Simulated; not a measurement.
**Si₂S: geometry and frequencies at several levels**

The task, for Si₂S: geometry and frequencies at several levels.

Computed with an electronic-structure code (the levels named in each step, unless a step's input says otherwise).

**1. The starting structure**

Bond lengths: Si1–Si2 2.288 Å, Si1–S3 2.240 Å, Si2–S3 2.242 Å. Angles: Si1–Si2–S3 59.3°, Si2–Si1–S3 59.4°, Si1–S3–Si2 61.4°.

As a file:

```xyz
3

Si   -1.0992   -0.6479    0.4103
Si   -0.1823    1.1612   -0.6477
S     1.1224   -0.4496    0.2079
```

**2. A rough first relaxation, PBE-D4/def2-SVP**

This run stands in another session on the same molecule. It ended at:

```xyz
3

Si   -1.0893   -0.7151    0.4478
Si   -0.1180    1.1977   -0.6710
S     1.0483   -0.4189    0.1937
```

**3. Relaxation, PBE0-D4/def2-TZVPP**

This run stands in another session on the same molecule. It ended at:

```xyz
3

Si   -1.0707   -0.7060    0.4419
Si   -0.1133    1.1794   -0.6608
S     1.0250   -0.4096    0.1894
```

**4. Relaxation, CCSD(T)/cc-pV(T+d)Z**

The input, input.yaml:

```yaml
crystal:
  periodic: [false, false, false]
  atoms:
    - { symbol: Si, position_ang: [-1.07070335, -0.70603031, 0.44193969] }
    - { symbol: Si, position_ang: [-0.1133219, 1.17937788, -0.6607856] }
    - { symbol: S, position_ang: [1.02498525, -0.40964758, 0.18938591] }
basis:
  gaussian: { orbitals: "cc-pV(T+d)Z.json" }
correlation:
  method: ccsd_t
relax:
  f_tol: 0.002
  max_steps: 40
```

Started as:

```bash
$ dft run input.yaml --threads 4 --pin off --max-ram 10240MiB --backend cpu --events-out ev --progress --plain --runs-dir out
```

What it wrote (excerpt; [...] marks lines left out):

```text
Warning: RAYON_NUM_THREADS=4 ignored (pool sized by the plan → 4); use --threads N
[...]
Functional definition: HF
[...]
811 factors; integrals over basis functions are off by at most 1.6e-4 eV
[...]
mean field -26542.49540499 eV, -975.4187149839 hartree, gradient 8.3e-7 eV, S^2 0.000000; 0 other end points of the search recorded, 0 dependent functions left out; unrestricted orbitals would lower it
15 core orbitals not correlated: weight in the atoms' cores, before any rotation towards them, 1.000 or more for the frozen orbitals, at most 0.000 for the correlated occupied ones
reference -26542.49540499 eV, -975.4187149839 hartree; 7, 7 occupied and 95, 95 virtual orbitals, 811 factors
second order -9.84359531 eV of doubles, -0.00000000 eV of singles
cycle   1  -10.23830301 eV  change   -3.9e-1 eV  update   1.1e-1
[...]
perturbative correction -0.70316028 eV, -0.0258406638 hartree
[...]
relax step   1: F+E_penalty+E_count = -26553.89927649 eV  Δ(F+E_penalty+E_count) = +0.000e0 eV  max|allowed force component| = 4.189e-1 eV/Å  Δτ_max = 0.0000 Å  (87 SCF iters, accepted)
[...]
relax step   3: F+E_penalty+E_count = -26553.90471503 eV  Δ(F+E_penalty+E_count) = -3.571e-4 eV  max|allowed force component| = 3.411e-3 eV/Å  Δτ_max = 0.0031 Å  (63 SCF iters, accepted)
[...]
relax step   4: F+E_penalty+E_count = -26553.90471514 eV  Δ(F+E_penalty+E_count) = -1.060e-7 eV  max|allowed force component| = 1.605e-4 eV/Å  Δτ_max = 0.0001 Å  (64 SCF iters, accepted)
811 factors; integrals over basis functions are off by at most 1.7e-4 eV
[...]
mean field -26542.48660966 eV, -975.4183917613 hartree, gradient 4.1e-6 eV, S^2 0.000000; 1 other end points of the search recorded, 0 dependent functions left out; unrestricted orbitals would lower it
[...]
15 core orbitals not correlated: weight in the atoms' cores, before any rotation towards them, 1.000 or more for the frozen orbitals, at most 0.000 for the correlated occupied ones
reference -26542.48660966 eV, -975.4183917613 hartree; 7, 7 occupied and 95, 95 virtual orbitals, 811 factors
second order -9.85174802 eV of doubles, -0.00000000 eV of singles
[...]
cycle  12  -10.70935979 eV  change    4.9e-7 eV  update   1.6e-6
perturbative correction -0.70874576 eV, -0.0260459263 hartree
[...]
Total energy: -26553.90471521 eV, -975.8379994007 hartree
Atom 0 at    -1.078617    -0.707881     0.443306 Å, force     0.000039     0.000161    -0.000092 eV/Å
Atom 1 at    -0.117002     1.185863    -0.664295 Å, force    -0.000110    -0.000132     0.000079 eV/Å
Atom 2 at     1.036579    -0.414282     0.191528 Å, force     0.000070    -0.000028     0.000013 eV/Å
Dipole moment:    -0.117979     0.047157    -0.021802 e Å
```

Wall time 49 s (4 threads of Arm Neoverse V1, shared host); peak memory 0.74 GiB.

Step by step:

```
step  energy from step 1 (eV)  largest force component (eV/Å)
   1                   0.0000                          0.4189
   2                  -0.0051                          0.1047
   3                  -0.0054                          0.0034
   4                  -0.0054                          0.0002
```

Step 1 is the start.

Before: Bond lengths: Si1–Si2 2.385 Å, Si1–S3 2.132 Å, Si2–S3 2.132 Å. Angles: Si1–Si2–S3 56.0°, Si2–Si1–S3 56.0°, Si1–S3–Si2 68.0°.

After: Bond lengths: Si1–Si2 2.395 Å, Si1–S3 2.150 Å, Si2–S3 2.150 Å. Angles: Si1–Si2–S3 56.2°, Si2–Si1–S3 56.2°, Si1–S3–Si2 67.7°.

**5. Frequencies, CCSD(T)/cc-pV(T+d)Z**

The input, input.yaml:

```yaml
crystal:
  periodic: [false, false, false]
  atoms:
    - { symbol: Si, position_ang: [-1.07861668, -0.70788147, 0.44330634] }
    - { symbol: Si, position_ang: [-0.11700217, 1.18586306, -0.66429466] }
    - { symbol: S, position_ang: [1.03657885, -0.41428159, 0.19152832] }
basis:
  gaussian: { orbitals: "cc-pV(T+d)Z.json" }
correlation:
  method: ccsd_t
phonons: {}
```

Started as:

```bash
$ dft run input.yaml --threads 4 --pin off --max-ram 10240MiB --backend cpu --events-out ev --progress --plain --runs-dir out
```

What it wrote (excerpt; [...] marks lines left out):

```text
Warning: RAYON_NUM_THREADS=4 ignored (pool sized by the plan → 4); use --threads N
[...]
[... 1 set-up line as earlier in the session ...]
[...]
811 factors; integrals over basis functions are off by at most 1.7e-4 eV
[...]
mean field -26542.48660966 eV, -975.4183917614 hartree, gradient 8.6e-7 eV, S^2 0.000000; 0 other end points of the search recorded, 0 dependent functions left out; unrestricted orbitals would lower it
15 core orbitals not correlated: weight in the atoms' cores, before any rotation towards them, 1.000 or more for the frozen orbitals, at most 0.000 for the correlated occupied ones
reference -26542.48660966 eV, -975.4183917614 hartree; 7, 7 occupied and 95, 95 virtual orbitals, 811 factors
second order -9.85174804 eV of doubles, -0.00000000 eV of singles
cycle   1  -10.24223158 eV  change   -3.9e-1 eV  update   1.1e-1
[...]
perturbative correction -0.70874575 eV, -0.0260459258 hartree
[...]
15 core orbitals not correlated: weight in the atoms' cores, before any rotation towards them, 1.000 or more for the frozen orbitals, at most 0.000 for the correlated occupied ones
reference -26542.48743453 eV, -975.4184220750 hartree; 7, 7 occupied and 95, 95 virtual orbitals, 811 factors
second order -9.85123931 eV of doubles, -0.00000000 eV of singles
[...]
cycle  12  -10.70882872 eV  change    6.1e-7 eV  update   1.6e-6
perturbative correction -0.70842181 eV, -0.0260340213 hartree
[...]
Total energy: -26553.90471508 eV, -975.8379993962 hartree
Atom 0 at    -1.078617    -0.707881     0.443306 Å, force     0.000040     0.000161    -0.000092 eV/Å
Atom 1 at    -0.117002     1.185863    -0.664295 Å, force    -0.000109    -0.000133     0.000079 eV/Å
Atom 2 at     1.036579    -0.414282     0.191528 Å, force     0.000070    -0.000028     0.000013 eV/Å
Dipole moment:    -0.117979     0.047157    -0.021802 e Å
Vibrations: 382.66 435.98 573.06 cm⁻¹, zero-point energy 0.086275 eV
```

Wall time 67 s (4 threads of Arm Neoverse V1, shared host); peak memory 0.75 GiB.

Harmonic frequencies (cm⁻¹; negative: imaginary): 383, 436, 573.

**6. The levels compared**

```csv
level,Si1–Si2 (Å),Si1–S3 (Å),Si2–S3 (Å),rotational constants (MHz),dipole (D),highest frequency (cm⁻¹),CPU time
PBE0-D4/def2-TZVPP,2.3848,2.1316,2.1316,"7956.9, 6352.4, 3532.3",0.60,-,20 s
CCSD(T)/cc-pV(T+d)Z,2.3954,2.1503,2.1503,"7788.4, 6296.6, 3481.8",0.62,573,3.1 min
```

Constants are for the commonest isotopes at the equilibrium geometry; times are CPU times of the relaxations.

**7. Outcome**

```
                          quantity            value
    Si1–Si2 at CCSD(T)/cc-pV(T+d)Z          2.395 Å
     Si1–S3 at CCSD(T)/cc-pV(T+d)Z          2.150 Å
     Si2–S3 at CCSD(T)/cc-pV(T+d)Z          2.150 Å
frequencies at CCSD(T)/cc-pV(T+d)Z  383 to 573 cm⁻¹
```

The Si–Si distance spreads over 0.011 Å, from PBE0-D4/def2-TZVPP (shortest) to CCSD(T)/cc-pV(T+d)Z. No mode is imaginary, so the geometry is a minimum. A T1 diagnostic of 0.022 (charge +0) lies over the usual mark for one of the runs, a hint of some multireference character there.
